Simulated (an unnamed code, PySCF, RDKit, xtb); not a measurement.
# Which structure has the formula NaBS?, part 2 of 2

Given the formula NaBS and nothing else, which arrangement of the atoms is the most stable in the gas at 298.15 K, and what are its properties?

xtb, the unnamed code and PySCF; isolated molecules. The steps go on from the part before.

**14. Electronic excitations (TD-CAM-B3LYP/def2-SVPD)**

An in-house driver calls PySCF's response routines at TD-CAM-B3LYP/def2-SVPD; it has no typed input.

The program printed:

```text
coarse grid: 4336 points
cycle   1  E = -585.0341094964  dE =  6.800e-02  |g| = 2.832e-01  |ddm| = 1.863e+00
cycle   2  E = -585.0307921330  dE =  3.317e-03  |g| = 3.560e-01  |ddm| = 9.762e-01
cycle   3  E = -585.0705661869  dE = -3.977e-02  |g| = 4.692e-02  |ddm| = 4.612e-01
cycle   4  E = -585.0713881525  dE = -8.220e-04  |g| = 1.828e-02  |ddm| = 9.182e-02
cycle   5  E = -585.0715257320  dE = -1.376e-04  |g| = 1.820e-03  |ddm| = 3.512e-02
cycle   6  E = -585.0715276314  dE = -1.899e-06  |g| = 3.853e-04  |ddm| = 5.061e-03
final grid: 34272 points
cycle   7  E = -585.1236235253  dE = -2.528e-06  |g| = 1.111e-03  |ddm| = 1.364e-02
cycle   8  E = -585.1236231523  dE =  3.729e-07  |g| = 1.593e-03  |ddm| = 3.468e-03
cycle   9  E = -585.1236240274  dE = -8.751e-07  |g| = 6.611e-05  |ddm| = 1.828e-03
cycle  10  E = -585.1236240296  dE = -2.147e-09  |g| = 2.243e-05  |ddm| = 3.015e-04
cycle  11  E = -585.1236240299  dE = -2.840e-10  |g| = 6.735e-06  |ddm| = 9.419e-05
converged SCF energy = -585.1236240299

Static polarisability (au): isotropic 62.416, principal 48.303 48.303 90.643

Singlet excitations
state   eV       nm        f      main configurations
  1   4.0040    309.7   0.29185   H->L 0.98
  2   4.6428    267.0   0.06855   H->L+2 0.42, H-1->L 0.35, H->L+5 0.11
  3   4.6428    267.0   0.06855   H->L+1 0.42, H-2->L 0.35, H->L+4 0.11
  4   4.8004    258.3   0.00000   H-2->L+2 0.24, H-1->L+1 0.24, H-2->L+5 0.22
  5   4.8332    256.5   0.04521   H-1->L 0.59, H->L+2 0.31
  6   4.8332    256.5   0.04521   H-2->L 0.59, H->L+1 0.31
  7   5.0047    247.7   0.00000   H-1->L+2 0.27, H-2->L+1 0.27, H-1->L+5 0.20
  8   5.0048    247.7   0.00000   H-1->L+1 0.27, H-2->L+2 0.27, H-1->L+4 0.20

Triplet excitations (Tamm-Dancoff, eV): 3.3239 3.6070 3.6070
```

The roots found:

```csv
excited state,energy (eV),strength
1,4.004,0.2918
2,4.643,0.0685
3,4.643,0.0685
4,4.800,0.0000
5,4.833,0.0452
6,4.833,0.0452
7,5.005,0.0000
8,5.005,0.0000
```

**15. NMR shieldings (GIAO PBE0/pcSseg-1)**

An in-house driver calls PySCF's response routines at GIAO PBE0/pcSseg-1; it has no typed input.

The program printed:

```text
coarse grid: 4336 points
cycle   1  E = -584.9841052293  dE =  1.015e-01  |g| = 2.635e-01  |ddm| = 1.565e+00
cycle   2  E = -584.9781289629  dE =  5.976e-03  |g| = 3.428e-01  |ddm| = 8.955e-01
cycle   3  E = -585.0138312518  dE = -3.570e-02  |g| = 9.172e-02  |ddm| = 4.375e-01
cycle   4  E = -585.0165450952  dE = -2.714e-03  |g| = 3.232e-02  |ddm| = 1.282e-01
cycle   5  E = -585.0169289846  dE = -3.839e-04  |g| = 1.876e-03  |ddm| = 3.402e-02
cycle   6  E = -585.0169302874  dE = -1.303e-06  |g| = 2.473e-04  |ddm| = 2.747e-03
final grid: 34272 points
cycle   7  E = -585.0359778622  dE =  2.254e-07  |g| = 5.709e-03  |ddm| = 1.438e-02
cycle   8  E = -585.0359507584  dE =  2.710e-05  |g| = 1.045e-02  |ddm| = 1.455e-02
cycle   9  E = -585.0359862243  dE = -3.547e-05  |g| = 1.166e-03  |ddm| = 1.087e-02
cycle  10  E = -585.0359865909  dE = -3.666e-07  |g| = 2.240e-05  |ddm| = 9.614e-04
cycle  11  E = -585.0359865911  dE = -1.768e-10  |g| = 1.211e-05  |ddm| = 4.947e-05
converged SCF energy = -585.0359865911

GIAO shielding tensors (ppm)
atom      isotropic    diamagn.    paramagn.     s11        s22        s33       span
  0 B        4.669     199.815    -195.146   -102.811   -102.811    219.629    322.441
  1 Na     575.953     628.686     -52.733    548.849    548.849    630.161     81.311
  2 S      195.173    1061.195    -866.022   -237.370   -237.370   1060.259   1297.630
```

Isotropic shieldings, averaged over atoms that the bond graph makes equivalent (absolute, not shifts):

```csv
atoms,shielding (ppm)
B1,4.7
Na2,576.0
S3,195.2
```

**16. The cation at the same geometry (PBE0/def2-TZVPD)**

input.yaml reads:

```yaml
crystal:
  periodic: [false, false, false]
  atoms:
    - symbol: B
      position_ang: [0.000000, 0.000000, -0.261379]
    - symbol: Na
      position_ang: [0.000000, 0.000000, 2.161286]
    - symbol: S
      position_ang: [0.000000, 0.000000, -1.899908]
basis:
  gaussian: {orbitals: def2-TZVPD}
total_charge: 1
magnetization: {spin_polarized: true, initial_magnetization: 1}
hamiltonian: {xc: {name: PBE0}}
```

Command:

```console
$ dft run input.yaml --threads 1 --pin off --max-ram 2610MiB --events-out events.jsonl --progress --plain --runs-dir runs
```

The program printed:

```text
Warning: RAYON_NUM_THREADS=1 ignored (pool sized by the plan → 1); use --threads N
[... 2 set-up lines as earlier in the session ...]
  parameter a = 0.25
  parameter kappa = 0.804
  parameter beta = 0.06672455060314922
  exchange = (1 - a)*pbe_x(kappa = kappa, mu = beta*pi^2/3) + a*exact_x
  correlation = pbe_c(beta = beta)
810 factors; their error is unknown
mean field evaluation 1: about -15908.1647 eV, gradient 2.8e1 eV
mean field evaluation 2: about -15899.5072 eV, gradient 4.7e1 eV
mean field evaluation 4: about -15912.7383 eV, gradient 3.1e0 eV
mean field evaluation 8: about -15912.7944 eV, gradient 9.2e-2 eV
mean field evaluation 16: about -15912.8507 eV, gradient 5.3e-4 eV
mean field -15912.85074432 eV, -584.7864787361 hartree, gradient 3.7e-5 eV, S^2 0.772762; 1 other end points of the search recorded, 0 dependent functions left out
reference -15912.85077769 eV, -584.7864799624 hartree; 16, 15 occupied and 102, 103 virtual orbitals, 810 factors
Total energy: -15912.85077769 eV, -584.7864799624 hartree
```

Run time: 6 s. Hardware: 1 thread of Arm Neoverse V1, shared host.

Difference from the parent: 8.00 eV.

**17. The anion at the same geometry (PBE0/def2-TZVPD)**

input.yaml reads:

```yaml
crystal:
  periodic: [false, false, false]
  atoms:
    - {symbol: B, position_ang: [0.000000, 0.000000, -0.261379]}
    - {symbol: Na, position_ang: [0.000000, 0.000000, 2.161286]}
    - {symbol: S, position_ang: [0.000000, 0.000000, -1.899908]}
basis:
  gaussian: {orbitals: def2-TZVPD}
total_charge: -1
magnetization: {spin_polarized: true, initial_magnetization: 1}
hamiltonian: {xc: {name: PBE0}}
scf: {lower_state_search: off}
```

Command:

```console
$ dft run input.yaml --threads 1 --pin off --max-ram 2610MiB --events-out events.jsonl --progress --plain --runs-dir runs
```

The program printed, cut to the lines that bear on the results:

```text
Warning: RAYON_NUM_THREADS=1 ignored (pool sized by the plan → 1); use --threads N
[... 2 set-up lines as earlier in the session ...]
[...]
810 factors; their error is unknown
[...]
mean field -15921.60093983 eV, -585.1080424900 hartree, gradient 4.8e-6 eV, S^2 0.750253; 0 other end points of the search recorded, 0 dependent functions left out
reference -15921.60099370 eV, -585.1080444698 hartree; 17, 16 occupied and 101, 102 virtual orbitals, 810 factors
Total energy: -15921.60099370 eV, -585.1080444698 hartree
Checks for a lower state left out: stability, starts, cluster_reference, orbital_swaps, neighbouring_geometries, increment
```

Wall time 2.8 s (1 thread of Arm Neoverse V1, shared host).

Parent less the species with the added electron: 0.75 eV.

**18. The triplet at the same geometry (PBE0/def2-TZVPD)**

Changes to input.yaml since step 17:

```diff
@@ -8,5 +8,3 @@
   gaussian: {orbitals: def2-TZVPD}
-total_charge: -1
-magnetization: {spin_polarized: true, initial_magnetization: 1}
-hamiltonian: {xc: {name: PBE0}}
-scf: {lower_state_search: off}
+magnetization: {spin_polarized: true, initial_magnetization: 2}
+hamiltonian: {xc: pbe0}
```

Command:

```console
$ dft run input.yaml --threads 1 --pin off --max-ram 2610MiB --events-out events.jsonl --progress --plain --runs-dir runs
```

The program printed, cut to the lines that bear on the results:

```text
Warning: RAYON_NUM_THREADS=1 ignored (pool sized by the plan → 1); use --threads N
[... 7 set-up lines as earlier in the session ...]
810 factors; their error is unknown
mean field evaluation 1: about -15914.5306 eV, gradient 1.9e1 eV
mean field evaluation 2: about -15912.3384 eV, gradient 2.6e1 eV
mean field evaluation 4: about -15917.4518 eV, gradient 1.2e0 eV
mean field evaluation 8: about -15917.4783 eV, gradient 5.5e-2 eV
mean field evaluation 16: about -15917.5334 eV, gradient 2.6e-4 eV
mean field evaluation 32: about -15917.2061 eV, gradient 3.6e0 eV
mean field evaluation 64: about -15917.5510 eV, gradient 8.0e-1 eV
mean field -15917.69623788 eV, -584.9645473401 hartree, gradient 2.0e-5 eV, S^2 2.018952; 11 other end points of the search recorded, 0 dependent functions left out
reference -15917.69628286 eV, -584.9645489929 hartree; 17, 15 occupied and 101, 103 virtual orbitals, 810 factors
Total energy: -15917.69628286 eV, -584.9645489929 hartree
```

Wall time 24 s (1 thread of Arm Neoverse V1, shared host).

It lies 3.16 eV above the singlet.

**19. Stability of the closed-shell solution (PBE0/def2-SVP)**

input.py reads:

```python
from pyscf import gto, dft

system = gto.M(
    atom='''
B        0.000000       0.000000      -0.261379
Na       0.000000       0.000000       2.161286
S        0.000000       0.000000      -1.899908
''',
    max_memory=1860,
    verbose=3,
    basis='def2-svp',
    charge=0,
    spin=0,
)

mf = dft.RKS(system)
mf.xc = 'pbe0'
mf = mf.density_fit(auxbasis='def2-universal-jkfit')
mf.grids.level = 3
mf.max_cycle = 100
mf.kernel()
if not mf.converged:
    mf = mf.newton().run(mf.mo_coeff, mf.mo_occ)

energy = mf.e_tot
print('Final energy', energy)
mo_i, mo_e, stable_i, stable_e = mf.stability(internal=True, external=True, return_status=True)
print('stable: internal', stable_i, 'external', stable_e)
```

Command:

```console
$ OMP_NUM_THREADS=1 python input.py
```

The program printed:

```text
converged SCF energy = -584.858567414699
Final energy -584.8585674146987
<class 'pyscf.df.df_jk.DFRKS'> wavefunction is stable in the internal stability analysis
<class 'pyscf.df.df_jk.DFRKS'> wavefunction is stable in the real -> complex stability analysis
<class 'pyscf.df.df_jk.DFRKS'> wavefunction is stable in the RHF/RKS -> UHF/UKS stability analysis
stable: internal True external True
```

**20. Summary of results**

What follows sums up all 2 parts.

```
                                                       quantity                                                                  value
                                         lowest structure found                                                [Na][B]=S, singlet, C∞v
                                                  next finalist                          B#[S][Na], triplet, 60.1 kcal/mol higher in G
                      share at equilibrium, among the finalists                                                                100.0 %
                                                         funnel  5 starts, 2 minima at GFN2-xTB, 4 screening runs, 3 relaxed, 2 ranked
harmonic wavenumbers, lowest and highest (PBE0-D3(BJ)/def2-SVP)                                                      147 and 1217 cm⁻¹
                            rotational constants, same geometry                                                           0.07633 cm⁻¹
                                dipole moment (PBE0/def2-TZVPD)                                                                 9.43 D
                                  HOMO energy (PBE0/def2-TZVPD)                                                               -6.06 eV
                                  LUMO energy (PBE0/def2-TZVPD)                                                               -1.67 eV
                                HOMO–LUMO gap (PBE0/def2-TZVPD)                                                                4.39 eV
                     lowest excitation (TD-CAM-B3LYP/def2-SVPD)                                                    4.00 eV (f = 0.292)
            lowest triplet excitation, same level, Tamm-Dancoff                                                                3.32 eV
                                     vertical ionisation energy                                                                8.00 eV
                                     vertical electron affinity                                                                0.75 eV
                                  vertical triplet less singlet                                                               +3.16 eV
```

**Reading.** The search ends on `[Na][B]=S`. The margin of 60.1 kcal/mol over the next finalist is beyond the usual error of the last level; it says nothing of structures that weren't ranked. r2SCAN-D4/def2-SVP, PBE0-D3(BJ)/def2-SVP, HF/def2-TZVPP and MP2/def2-TZVPP already put its bonding pattern lowest among the structures in one piece. Lowest found is not proven lowest: the search is finite, and each finalist counts with one conformer. Bonds to the alkali or alkaline-earth atom are largely ionic, and its place along soft bends is ill-defined.
